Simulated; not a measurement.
Two isomers of C4H6F2: A = `F[C@H]1C[C@@H](F)C1`, B = `C/C=C(\F)CF`.

Calculated with an electronic-structure code (gas phase, PBE0-D4/def2-TZVP geometries, no zero-point term in ΔE). CBS: MP2 limit from def2 TZ/QZ plus the TZ coupled-cluster correction, frozen cores. DFT in def2-TZVPP. B3LYP here is the variant with VWN-RPA as its local correlation; programs differ in this. Each species was taken in one conformer, which may not be the lowest.

**Question.** Which isomer does CCSD(T)/CBS put lower? Give the gap. (Estimate.)

**Answer.** The calculation gave: B, by 2.4 kJ/mol.

**Question.** Give E(B) − E(A) in kJ/mol with r2SCAN-D4, B3LYP-D4, ωB97M-V, PBE0-D4, B2PLYP, MP2/def2-TZVPP, PBE-D4. (Estimate.)

**Answer.** The program gave: r2SCAN-D4 -6.6, B3LYP-D4 -17.1, ωB97M-V 1.7, PBE0-D4 5.9, B2PLYP -12.0, MP2/def2-TZVPP 3.5, PBE-D4 -2.9. The order is the other way round with ωB97M-V, PBE0-D4, MP2/def2-TZVPP.

Largest T1 diagnostic: 0.011.

From PBE to PBE0 (25 % exact exchange), in def2-TZVPP and without D4, E(B) − E(A) moves by +9.1 kJ/mol. In def2-TZVPP, CCSD(T) changes the Hartree–Fock value by +13.2 kJ/mol (the triples alone add −0.9 kJ/mol) and MP2 changes it by +18.9 kJ/mol.

Wall times of runs on species here (12 atoms): PBE-D4/def2-TZVPP single point (2 runs), 4.2 to 4.6 s each; CCSD(T)/def2-TZVPP single point (2 runs), 8.3 to 8.4 min each. They ran on 4 threads of Arm Neoverse N1 (where recorded). Some hosts were shared, and the program was a development build.
